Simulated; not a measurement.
What does this script print? It uses the DFT code, driven from Python.

`c4h7_ip.py`:
```python
'''Vertical ionisation energy of C4H7.'''

import dft as az


def energy_of(molecule, charge=0, unpaired=0):
    calc = (
        molecule.calculation()
        .basis(gaussian='6-31G*')
        .functional('hf')
    )
    if charge:
        calc = calc.charge(charge)
    if unpaired:
        calc = calc.spin('collinear', total=unpaired)
    report = calc.run(threads=1, backend='cpu').report
    if report['published_state_doubts']:
        print('  doubts:', report['published_state_doubts'])
    return report['free_energy_ev']

geometry = (
    az.Crystal.molecule()
    .atom('C', (-1.3859, 1.4304, -0.3278))
    .atom('C', (-0.1884, 0.7797, -0.2141))
    .atom('C', (-0.1342, -0.5053, 0.1268))
    .atom('C', (1.2623, -1.238, 0.2749))
    .atom('H', (-2.3745, 0.9677, -0.1682))
    .atom('H', (-1.4362, 2.5353, -0.631))
    .atom('H', (0.7413, 1.3608, -0.4171))
    .atom('H', (-0.9658, -1.0603, 0.3404))
    .atom('H', (1.297, -1.6097, 1.3422))
    .atom('H', (1.2048, -2.0999, -0.3838))
    .atom('H', (2.045, -0.6176, 0.0784))
)

# delta-SCF style differences, no relaxation
parent = energy_of(geometry, 0, 1)
cation = energy_of(geometry, 1, 0)
print(f'E(N)   = {parent:.5f} eV')
print(f'E(N-1) = {cation:.5f} eV  (0 unpaired)')
print(f'vertical ionisation energy {cation - parent:.3f} eV')
other = energy_of(geometry, 1, 2)
print(f'to the state with 2 unpaired electrons: {other - parent:.3f} eV')
```

```console
$ python c4h7_ip.py
E(N)   = -4230.93219 eV
E(N-1) = -4224.04066 eV  (0 unpaired)
vertical ionisation energy 6.892 eV
to the state with 2 unpaired electrons: 8.990 eV
```

Total energies depend on the basis set; only differences at equal settings carry meaning. The geometry is a force-field or estimated start, not a minimum of this method, and the basis set is short of its limit. All parts are taken at fixed geometry, without zero-point energy. At an unrelaxed start these energies can be a whole eV from those at the minimum, and a small affinity can change sign. The species is open-shell (spin multiplicity 2). The expectation value of S² is noticeably off S(S+1) in at least one run, so that state is spin-contaminated. Hartree-Fock leaves correlation out, so bond, atomisation and ionisation energies come out well too low. Only the spin states typed were run; another state of an ion can lie lower, by up to an eV or two. The whole script took 2.4 s on 1 thread of Arm Neoverse V2, on a shared host, peak memory 0.19 GiB.
